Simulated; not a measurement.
We consider 2H MoSe2, described by r²SCAN (plane waves, PAW).

Run with plane-wave cutoff 600 eV, 12×12×4 k mesh (along the axes of the cell as run), finite displacements, no spin polarisation, scalar-relativistic PAW data made under PBE.

Cell (relaxed at this level):

```
CELL_PARAMETERS angstrom
      3.32031     0.00000     0.00000
     -1.66015     2.87547     0.00000
      0.00000     0.00000    13.64011
ATOMIC_POSITIONS crystal
  Mo 0.66667 0.33333 0.75000
  Mo 0.33333 0.66667 0.25000
  Se 0.66667 0.33333 0.37125
  Se 0.33333 0.66667 0.87125
  Se 0.33333 0.66667 0.62875
  Se 0.66667 0.33333 0.12875
```

**Question.** Give the computed high-frequency dielectric constant (mean over three axes) and dielectric constant ε0 (ions relaxed) (mean over three axes).

**Answer.** 
- high-frequency dielectric constant (mean over three axes): 12.1
- dielectric constant ε0 (ions relaxed) (mean over three axes): 12.4

Note: the cell comes from a level without a dispersion term, which matters for the spacing of layers, chains or molecules; the cell has widely spaced layers and the level no dispersion term, so their spacing and the moduli can rest on weak binding.

The program is a quantum-chemistry and plane-wave code.
